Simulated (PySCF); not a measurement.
Cards and structures have been mixed up. Pair them.

Structures:
1. `BP[SiH2]F` (BFH5PSi)
2. `Cc1ccco1` (C5H6O)
3. `[SiH3][SiH2][SiH3]` (Si3H8)
4. `C#P` (CHP)
5. `CC(C)(C)CS` (C5H12S)

Card P (geometry PBE0-D3(BJ)/def2-SVP):
* Rotational constants A, B, C: 8.850, 3.564, 2.582 GHz
* Static isotropic polarisability (PBE0/def2-SVPD): 60.5 au
* Lowest triplet excitation (Tamm–Dancoff) (TDA PBE0/def2-SVPD): 3.94 eV
* Largest of the computed one-bond spin–spin couplings (means over like bonds) (B3LYP/pcJ-1, spin–dipole term left out): 13C–1H +211.1, 13C–1H +183.0, 13C–1H +182.1, 13C–1H +134.7 (×3), 13C–13C +77.3, 13C–13C +75.2, 13C–13C +60.7, 13C–13C +56.9 Hz
* 13C chemical shifts (computed TMS as zero) by class (GIAO PBE0/pcSseg-1): 154.9 (1 C), 144.8 (1 C), 115.9 (1 C), 112.1 (1 C), 15.2 (1 C) ppm

Card Q (geometry PBE0-D3(BJ)/def2-SVP):
* Rotational constants A, B, C: 4.336, 1.693, 1.687 GHz
* Static isotropic polarisability (wB97X-D/def2-SVPD): 83.2 au
* Isotropic shieldings of nuclei other than C and H, by class (GIAO B97-2/pcSseg-1): 620 (1 S) ppm
* Dipole moment (wB97X-D/def2-SVPD): 1.71 D
* Lowest triplet excitation (Tamm–Dancoff) (TDA wB97X-D/def2-SVPD): 5.36 eV

Card R (geometry PBE0-D3(BJ)/def2-SVP):
* Rotational constants A, B, C: 11.494, 2.188, 1.975 GHz
* Static isotropic polarisability (CAM-B3LYP/def2-SVPD): 70.5 au
* Strongest line among the 10 lowest singlet transitions (TDDFT CAM-B3LYP/def2-SVPD): S5 at 6.62 eV (187 nm, f = 0.160)
* Isotropic shieldings of nuclei other than C and H, by class (GIAO B3LYP/pcSseg-2): 14 (1 B), 366 (1 F), 327 (1 Si), 380 (1 P) ppm
* HOMO energy (CAM-B3LYP/def2-SVPD): -8.92 eV

Card S (geometry PBE0-D3(BJ)/def2-SVP):
- Rotational constant B (linear): 20.006 GHz
- Static isotropic polarisability (wB97X-D/def2-SVPD): 33.8 au
- Dipole moment (wB97X-D/def2-SVPD): 0.45 D
- Lowest singlet excitation (TDDFT wB97X-D/def2-SVPD): 4.45 eV (278 nm, f = 0.000)
- HOMO energy (wB97X-D/def2-SVPD): -9.97 eV
- Point group: C∞v

Card T (geometry PBE0-D3(BJ)/def2-SVP):
- Rotational constants A, B, C: 8.822, 2.043, 1.762 GHz
- Static isotropic polarisability (PBE0/def2-SVPD): 93.8 au
- HOMO energy (PBE0/def2-SVPD): -8.03 eV
- Dipole moment (PBE0/def2-SVPD): 0.11 D
- Lowest triplet excitation (Tamm–Dancoff) (TDA PBE0/def2-SVPD): 5.81 eV
- Lowest singlet excitation (TDDFT PBE0/def2-SVPD): 6.79 eV (183 nm, f = 0.050)
- Core binding energies (ΔSCF SCAN, pcX-2 on the ionised atom, pcseg-1 elsewhere, spin-free X2C, 2p3/2 from a spin–orbit splitting computed afterwards within the 2p shell): Si2p3/2 106.3, Si2p3/2 106.5 (×2), Si1s 1846.0, Si1s 1846.2 (×2) eV

Each SMILES stands for a single optimised conformer of the isolated species, non-relativistic unless stated; the electronic structure was computed with PySCF and density fitting. NMR classes are plain means over equivalent atoms (diastereotopic ones count apart unless rotation or inversion swaps them), as if these changed places fast.

Question: Which card belongs to which structure?

Answer: P = 2, Q = 5, R = 1, S = 4, T = 3. What ties each card to its structure:
- 1 (card R), BFH5PSi, monoisotopic mass 94.0 u, 4 heavy atoms: an asymmetric top with C = 1.975 GHz; polarisability 70.5 au for 48 electrons.
- 2 (card P), C5H6O, monoisotopic mass 82.0 u, 6 heavy atoms: 5 C in 5 classes; the least shielded carbon (154.9 ppm) is a substituted aromatic carbon; an asymmetric top with C = 2.582 GHz; polarisability 60.5 au for 44 electrons.
- 3 (card T), Si3H8, monoisotopic mass 92.0 u, 3 heavy atoms: core lines of Si; an asymmetric top with C = 1.762 GHz; polarisability 93.8 au for 50 electrons; dipole 0.11 D.
- 4 (card S), CHP, monoisotopic mass 44.0 u, 2 heavy atoms: point group C∞v; a linear rotor with B = 20.006 GHz, the highest such constant on the cards; polarisability 33.8 au for 22 electrons; dipole 0.45 D.
- 5 (card Q), C5H12S, monoisotopic mass 104.1 u, 6 heavy atoms: a nearly prolate symmetric top with C = 1.687 GHz, the lowest such constant on the cards; polarisability 83.2 au for 58 electrons; dipole 1.71 D.

Time and hardware: 15 timed runs behind this (inputs of 3 to 18 atoms) needed 0.86 to 93 s of wall time each (median 32 s), on one thread of various AMD EPYC and Arm Neoverse processors (where recorded). Among them: PBE0/pcSseg-1 NMR shielding (12 atoms), 10 s; B3LYP/pcJ-1 indirect spin-spin coupling (12 atoms), 23 s; TDDFT PBE0/def2-SVPD (2 runs, 11 to 12 atoms), 32 to 34 s each; B3LYP/pcSseg-2 NMR shielding (9 atoms), 33 s; TDDFT wB97X-D/def2-SVPD (2 runs, 3 to 18 atoms), 0.86 to 93 s each; TDDFT CAM-B3LYP/def2-SVPD (9 atoms), 58 s. Each time covers all that its run computed. Some hosts were shared with other jobs, which can slow a run.
